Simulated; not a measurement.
in.yaml

```yaml
crystal:
  periodic: [false, false, false]
  atoms:
    - {symbol: P, position_ang: [0.137977, 0.010969, 1.644452]}
    - {symbol: As, position_ang: [-0.059465, -0.005173, -0.703062]}
    - {symbol: H, position_ang: [-0.790270, 1.076709, 1.750495]}
    - {symbol: H, position_ang: [-0.893050, -1.031247, 1.780298]}
    - {symbol: H, position_ang: [0.899849, 1.096023, -0.921020]}
    - {symbol: H, position_ang: [0.963557, -1.094041, -0.883836]}
basis:
  gaussian: {orbitals: cc-pVDZ, fitting: {mean_field: def2-universal-jkfit}}
magnetization: {spin_polarized: false}
correlation: {method: sc_nevpt2, electrons: outside_noble_gas}
output: {forces: true}
```

```sh
$ dft run in.yaml --threads 1 --pin off --events-out ev --progress --plain --max-ram 2393MiB
```

(1) One thing in this input was set wrong on purpose, beside settings that are merely unusual. What is the gravest fault, and what does the program do?

## Answers

(1) Method needs an active space. How the run ends: refused.
```
Error: this correlation method needs an active space: name one as the reference
```

Cost: the CCSD(T)/cc-pVDZ run behind this (6 atoms in its input) lasted 0.19 s of wall time on one thread of Intel Xeon at 2.5 GHz. The host was shared with other jobs. The program was a development build.
